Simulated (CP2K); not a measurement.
# Si2H5O (SMILES [SiH2]O[SiH3]): PM6

Aim: the vertical electron affinity of Si2H5O at PM6, from 2 runs. 

The results are computed with CP2K 2026.2.

5 further runs of the same task are left out: 2 that didn't finish, 3 set aside as unsound or not needed. Runs told in other sessions of the task aren't counted.

## (1) Starting point

Si2H5O has 8 atoms, charge 0, and is taken as a doublet. SMILES: `[SiH2]O[SiH3]`. The shape is that of a PBE0-D4/def2-TZVP optimisation. This is one conformer, not always the lowest.

Bond lengths: Si1–O2 1.637 Å, O2–Si3 1.638 Å, Si1–H4 1.490 Å, Si1–H5 1.494 Å, Si3–H6 1.482 Å, Si3–H7 1.485 Å, Si3–H8 1.486 Å. Angles: Si1–O2–Si3 146.3°, O2–Si1–H4 107.9°, O2–Si1–H5 109.9°, O2–Si3–H6 108.1°, O2–Si3–H7 109.9°, O2–Si3–H8 110.1°, H4–Si1–H5 110.4°, H6–Si3–H7 109.7°, H6–Si3–H8 109.8°, H7–Si3–H8 109.2°.

## (2) A single-point energy at PM6

Contents of gas.inp:

```
&GLOBAL
   PROJECT gas
   RUN_TYPE ENERGY
   PRINT_LEVEL MEDIUM
&END GLOBAL

&FORCE_EVAL
   METHOD Quickstep
   &DFT
      CHARGE 0
      MULTIPLICITY 2
      UNRESTRICTED_KOHN_SHAM T
      &QS
         METHOD PM6
         EPS_DEFAULT 1.0E-10
         &SE
            &COULOMB
               CUTOFF [angstrom] 50
               RC_RANGE [angstrom] 0
            &END COULOMB
            &EXCHANGE
               CUTOFF [angstrom] 50
               RC_RANGE [angstrom] 0
            &END EXCHANGE
         &END SE
      &END QS
      # no periodic images
      &POISSON
         PERIODIC NONE
         POISSON_SOLVER ANALYTIC
      &END POISSON
      &SCF
         SCF_GUESS ATOMIC
         EPS_SCF 1.0E-06
         MAX_SCF 100
         &DIAGONALIZATION
            ALGORITHM STANDARD
         &END DIAGONALIZATION
         &MIXING
            METHOD DIRECT_P_MIXING
            ALPHA 0.4
         &END MIXING
      &END SCF
      # extra output
      &PRINT
         &MOMENTS
            PERIODIC F
            REFERENCE COM
            MAX_MOMENT 1
         &END MOMENTS
         &MO ON
            ENERGIES T
            OCCUPATION_NUMBERS T
            NDIGITS 6
            &EACH
               QS_SCF 0
            &END EACH
            ADD_LAST NUMERIC
         &END MO
         &HIRSHFELD OFF
         &END HIRSHFELD
      &END PRINT
   &END DFT
   # structure
   &SUBSYS
      # box in angstrom
      &CELL
         ABC [angstrom] 19.8 20.2 20.3
         PERIODIC NONE
      &END CELL
      &COORD
         Si     8.633150    10.989300     9.260700
         O      9.562050     9.777100     9.849700
         Si    10.679350     9.333300    10.962500
         H      8.011550    10.514400     7.993000
         H      9.473750    12.198300     9.007900
         H     11.206250     8.001700    10.579700
         H     10.052450     9.257000    12.307000
         H     11.788450    10.322300    10.996400
      &END COORD
   &END SUBSYS
&END FORCE_EVAL
```

Launch:

```console
$ OMP_NUM_THREADS=1 cp2k.psmp -i gas.inp > gas.out 2>&1
```

Standard output:

```text
CP2K| version string:                                       CP2K version 2026.2
[...]
 GLOBAL| Method name                                                        CP2K
[...]
 GLOBAL| Run type                                                         ENERGY
[...]
                             - Atoms:                                          8
[...]
                             - Spherical basis functions:                     27
[...]
 Number of electrons:                                                         10
[...]
     1 P_Mix/Diag. 0.40E+00    0.0     0.41954897       -14.3316328627 -1.43E+01
[...]
    20 DIIS/Diag.  0.15E-06    0.0     0.00000049       -18.5842190120 -3.80E-12
  *** SCF run converged in    20 steps ***
  Core-core repulsion energy [eV]:                            736.41689246034571
  Core Hamiltonian energy [eV]:                              -805.37621894414747
  Two-electron integral energy [eV]:                         -873.48598145020992
  Electronic energy [eV]:                                   -1242.11920966925231
  Total energy [eV]:                                         -505.70231720890678
  Atomic reference energy [eV]:                               503.49851715234638
  Heat of formation [kcal/mol]:                               -50.82084064277886
[...]
 SE_DIPOLE| Moment [Debye]         -0.02355899      -0.67563309       0.03683900
 SE_DIPOLE| Derivative [a.u.]       0.00000000       0.00000000       0.00000000
 ENERGY| Total FORCE_EVAL ( QS ) energy [hartree]            -18.584219011965580
[...]
```

It took 0.24 s on 1 thread of Arm Neoverse V2, shared host.

## (3) The singlet anion

Contents of qs.inp:

```
&GLOBAL
    PROJECT qs
    RUN_TYPE ENERGY
    PRINT_LEVEL MEDIUM
&END GLOBAL

&FORCE_EVAL
    METHOD QS
    &DFT
        CHARGE -1
        ! Quickstep
        &QS
            METHOD PM6
            EPS_DEFAULT 1.0E-10
            &SE
                &COULOMB
                    CUTOFF [angstrom] 50
                    RC_RANGE [angstrom] 0
                &END COULOMB
                &EXCHANGE
                    CUTOFF [angstrom] 50
                    RC_RANGE [angstrom] 0
                &END EXCHANGE
            &END SE
        &END QS
        &POISSON
            PERIODIC NONE
            POISSON_SOLVER ANALYTIC
        &END POISSON
        &SCF
            SCF_GUESS ATOMIC
            EPS_SCF 1.0E-06
            MAX_SCF 100
            &DIAGONALIZATION
                ALGORITHM STANDARD
            &END DIAGONALIZATION
            &MIXING
                METHOD DIRECT_P_MIXING
                ALPHA 0.4
            &END MIXING
        &END SCF
        ! extra output
        &PRINT
            &MOMENTS
                PERIODIC F
                REFERENCE COM
                MAX_MOMENT 1
            &END MOMENTS
            &MO ON
                ENERGIES T
                OCCUPATION_NUMBERS T
                NDIGITS 6
                &EACH
                    QS_SCF 0
                &END EACH
                ADD_LAST NUMERIC
            &END MO
            &HIRSHFELD OFF
            &END HIRSHFELD
        &END PRINT
    &END DFT
    ! structure
    &SUBSYS
        &CELL
            ABC 19.8 20.2 20.3
            PERIODIC NONE
        &END CELL
        &COORD
            Si     8.633150    10.989300     9.260700
            O      9.562050     9.777100     9.849700
            Si    10.679350     9.333300    10.962500
            H      8.011550    10.514400     7.993000
            H      9.473750    12.198300     9.007900
            H     11.206250     8.001700    10.579700
            H     10.052450     9.257000    12.307000
            H     11.788450    10.322300    10.996400
        &END COORD
    &END SUBSYS
&END FORCE_EVAL
```

Launch:

```console
$ OMP_NUM_THREADS=1 cp2k.psmp -i qs.inp -o qs.out
```

Standard output:

```text
CP2K| version string:                                       CP2K version 2026.2
[...]
 GLOBAL| Method name                                                        CP2K
[...]
 GLOBAL| Run type                                                         ENERGY
[...]
                             - Atoms:                                          8
[...]
                             - Spherical basis functions:                     27
[...]
 Number of electrons:                                                         20
[...]
     1 P_Mix/Diag. 0.40E+00    0.0     0.82280282       -14.4111664205 -1.44E+01
[...]
    20 DIIS/Diag.  0.19E-06    0.0     0.00000050       -18.6319986648 -9.54E-12
  *** SCF run converged in    20 steps ***
  Core-core repulsion energy [eV]:                            736.41689246034571
  Core Hamiltonian energy [eV]:                              -826.06858284662758
  Two-electron integral energy [eV]:                         -834.70155459047874
  Electronic energy [eV]:                                   -1243.41936014186695
  Total energy [eV]:                                         -507.00246768152124
  Atomic reference energy [eV]:                               503.49851715234638
  Heat of formation [kcal/mol]:                               -80.80302518065412
[...]
 SE_DIPOLE| Moment [Debye]         -5.23358191       3.10244326      -1.32046238
 SE_DIPOLE| Derivative [a.u.]       0.00000000       0.00000000       0.00000000
 ENERGY| Total FORCE_EVAL ( QS ) energy [hartree]            -18.631998664756050
[...]
```

Wall time 0.22 s (1 thread of Arm Neoverse V2, shared host).

## (4) Results

At PM6:

```
                                          quantity           value
                      doublet Si2H5O: total energy    -18.58422 Eh
                     doublet Si2H5O: dipole moment          0.68 D
doublet Si2H5O: HOMO energy (highest over α and β)        -7.20 eV
                 doublet Si2H5O: heat of formation  -50.8 kcal/mol
                       singlet anion: total energy    -18.63200 Eh
                        singlet anion: HOMO energy        -1.55 eV
                  singlet anion: heat of formation  -80.8 kcal/mol
 vertical electron affinity (to the singlet anion)        1.300 eV
```

In words: At fixed nuclei the extra electron is bound by 1.30 eV (30 kcal/mol). A minimal valence basis can't be trusted even for the sign of an electron affinity.
